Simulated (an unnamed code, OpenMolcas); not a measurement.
# Abstraction of F: CHF3 + C2H3F2 → CHF2 + C2H3F3

Species: CHF3 (trifluoromethane) `FC(F)F`, singlet; C2H3F2 `[CH2]C(F)F`, doublet; CHF2 (difluoromethyl radical) `F[CH]F`, doublet; C2H3F3 (1,1,2-trifluoroethane) `FCC(F)F`, singlet. A radical takes F: the energy is the difference in strength between two C–F bonds in different surroundings.

Shapes, held fixed at every level: PBE0-D4/def2-TZVP. Flexible molecules stand in one conformer, not always the lowest. Programs: unnamed code, OpenMolcas 26.06. The zero-point and thermal change to 298 K, harmonic and unscaled (PBE0-D4/def2-TZVP), is +4.9 kJ/mol.

| level | kind | ΔH(298 K) (kJ/mol) | less CCSD(T)/CBS estimate |
| --- | --- | --- | --- |
| PBE-D4/def2-TZVPP | GGA | +58.1 | -9.0 |
| B3LYP/6-31G* (spherical functions) | global hybrid | +68.3 | +1.2 |
| BHLYP-D4/def2-TZVPP | global hybrid | +66.6 | -0.5 |
| wB97M-V/def2-TZVPP | range-separated hybrid | +66.7 | -0.4 |
| wB97X-V/def2-TZVPP | range-separated hybrid | +60.9 | -6.2 |
| B2PLYP/def2-TZVPP | double hybrid | +63.4 | -3.7 |
| CCSD(T)/CBS estimate | coupled cluster or CI | +67.1 | 0.0 |

The highest level, CCSD(T)/CBS estimate, gives ΔH(298 K) = +67.1 kJ/mol; the levels span +58.1 to +68.3. The column of differences is taken from that level and isn't an error. No measured value is set beside it here. Open shells run unrestricted unless RO is named. The CBS estimate extrapolates MP2 from def2-TZVPP and def2-QZVPP and adds CCSD(T) − MP2 in the triple-zeta set, cores frozen.

Cost: 37 of the runs behind this took 1 to 4 threads of various AMD EPYC, Arm Neoverse and Intel Xeon processors (where recorded). Among them: PBE-D4/def2-TZVPP single point in the unnamed code (4 runs), 0.65 to 2 s each on 2 to 4 threads; PBE0-D4/def2-TZVP vibrational analysis in the unnamed code (4 runs), 11 to 71 s each on 2 to 4 threads. Each time covers all that its run computed. Some hosts were shared, and the unnamed code was a development build.
